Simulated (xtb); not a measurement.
# AlH5O (SMILES [OH2+][AlH3-]) at GFN2-xTB

Wanted: a geometry optimisation of AlH5O. 

The results are computed with xtb 6.7.1 later snapshot.

### 1 The molecule

The species is AlH5O (7 atoms), meant as a singlet with charge 0. SMILES: `[OH2+][AlH3-]`. All atoms were displaced at random from a relaxed shape. The run starts from this shape.

Bond lengths: O1–Al2 1.985 Å, O1–H3 0.904 Å, O1–H4 0.960 Å, Al2–H5 1.625 Å, Al2–H6 1.492 Å, Al2–H7 1.491 Å. Angles: O1–Al2–H5 92.9°, O1–Al2–H6 97.3°, O1–Al2–H7 102.6°, Al2–O1–H3 116.0°, Al2–O1–H4 120.0°, H5–Al2–H6 123.1°, H5–Al2–H7 115.5°, H6–Al2–H7 116.4°, H3–O1–H4 122.2°.

### 2 A geometry optimisation at GFN2-xTB

The input, xcontrol:

```
$opt
   engine=inertial
$end
```

The input, struc.xyz:

```xyz
7
start
O     -0.21582000    -1.09949000     0.00102000
Al     0.09548000     0.86030000    -0.03422000
H     -0.79475000    -1.39776000     0.62790000
H      0.38260000    -1.68904000    -0.46351000
H      0.57837000     0.83931000    -1.58540000
H     -1.27374000     1.27698000     0.38599000
H      1.18056000     1.03448000     0.97323000
```

On the command line:

```console
$ xtb struc.xyz -c 0 --uhf 0 -I xcontrol --opt normal --gfn 2 --parallel 1 > struc.out 2> xtb.err
```

The log of the run:

```text
* xtb version 6.7.1
[...]
          :  # basis functions                  19          :
[...]
          :  # electrons                        14          :
[...]
          :  Hamiltonian                  GFN2-xTB          :
[...]
          :  net charge                          0          :
          :  unpaired electrons                  0          :
[...]
   *** convergence criteria satisfied after 12 iterations ***
[...]
   *** GEOMETRY OPTIMIZATION CONVERGED AFTER 66 CYCLES ***
[...]
   *** convergence criteria satisfied after 3 iterations ***
[...]
         ::                     SUMMARY                     ::
         :::::::::::::::::::::::::::::::::::::::::::::::::::::
         :: total energy              -7.706122308032 Eh    ::
         :: gradient norm              0.000978153194 Eh/a0 ::
         :: HOMO-LUMO gap              6.214501182383 eV    ::
         ::.................................................::
         :: SCC energy                -7.757385584027 Eh    ::
         :: -> isotropic ES            0.055110531501 Eh    ::
         :: -> anisotropic ES          0.017455984215 Eh    ::
         :: -> anisotropic XC         -0.007259027011 Eh    ::
         :: -> dispersion             -0.002768598206 Eh    ::
         :: repulsion energy           0.051263275995 Eh    ::
         :: add. restraining           0.000000000000 Eh    ::
         :: total charge               0.000000000000 e     ::
         :::::::::::::::::::::::::::::::::::::::::::::::::::::
[...]
         7        2.0000           -0.3727206             -10.1422 (HOMO)
         8                         -0.1443419              -3.9277 (LUMO)
[...]
     #   Z          covCN         q      C6AA      α(0)
     1   8          2.331    -0.378    20.379     6.097
     2  13          3.347     0.342    93.960    19.752
     3   1          0.805     0.339     0.614     1.230
     4   1          0.805     0.339     0.615     1.231
     5   1          0.875    -0.214    11.954     5.413
     6   1          0.875    -0.214    11.977     5.419
     7   1          0.876    -0.214    12.015     5.427
[...]
     #   Z sym  total        # sym  WBO       # sym  WBO       # sym  WBO
 ---------------------------------------------------------------------------
     1   8      2.291 --     3      0.863     4      0.863     2      0.547
     2  13      3.224 --     7      0.885     5      0.880     6      0.880
                             1      0.547
     3   1      0.885 --     1      0.863
     4   1      0.885 --     1      0.863
     5   1      0.954 --     2      0.880
     6   1      0.954 --     2      0.880
     7   1      0.954 --     2      0.885
 ---------------------------------------------------------------------------
[...]
molecular dipole:
                 x           y           z       tot (Debye)
 q only:       -0.267      -1.975       0.154
   full:       -0.299      -2.250       0.184       5.788
molecular quadrupole (traceless):
[...]
          | TOTAL ENERGY               -7.706122308032 Eh   |
          | GRADIENT NORM               0.000978153194 Eh/α |
          | HOMO-LUMO GAP               6.214501182383 eV   |
           -------------------------------------------------
[...]
```

Standard error:

```text
normal termination of xtb
```

It took 0.099 s on 1 thread of Arm Neoverse V1, shared host.

The path in brief:

```tsv
step	energy from the first frame kept (eV)
0	0.0000
3	-0.1111
6	-0.1794
9	-0.1937
12	-0.2017
15	-0.2139
18	-0.2253
21	-0.2275
24	-0.2286
27	-0.2304
30	-0.2327
33	-0.2349
36	-0.2376
39	-0.2415
42	-0.2439
45	-0.2449
48	-0.2459
51	-0.2470
54	-0.2480
57	-0.2485
60	-0.2486
63	-0.2487
66	-0.2488
```

After the run. Bond lengths: O1–Al2 1.891 Å, O1–H3 0.964 Å, O1–H4 0.964 Å, Al2–H5 1.572 Å, Al2–H6 1.574 Å, Al2–H7 1.571 Å. Angles: O1–Al2–H5 95.1°, O1–Al2–H6 95.3°, O1–Al2–H7 101.0°, Al2–O1–H3 123.4°, Al2–O1–H4 124.3°, H5–Al2–H6 119.9°, H5–Al2–H7 117.9°, H6–Al2–H7 117.7°, H3–O1–H4 111.6°.

### 3 What came out

At GFN2-xTB:

```
                      quantity         value
       total energy at the end   -7.70612 Eh
                 dipole moment        5.79 D
                   HOMO energy     -10.14 eV
                   LUMO energy      -3.93 eV
                 HOMO–LUMO gap       6.21 eV
             dispersion energy  -7.27 kJ/mol
mean polarisability (D4 model)    44.6 bohr³
```

In words: At the final geometry: Bond lengths: O1–Al2 1.891 Å, O1–H3 0.964 Å, O1–H4 0.964 Å, Al2–H5 1.572 Å, Al2–H6 1.574 Å, Al2–H7 1.571 Å. Angles: O1–Al2–H5 95.1°, O1–Al2–H6 95.3°, O1–Al2–H7 101.0°, Al2–O1–H3 123.4°, Al2–O1–H4 124.3°, H5–Al2–H6 119.9°, H5–Al2–H7 117.9°, H6–Al2–H7 117.7°, H3–O1–H4 111.6°. The optimisation took 66 steps and changed the energy by -0.249 eV.
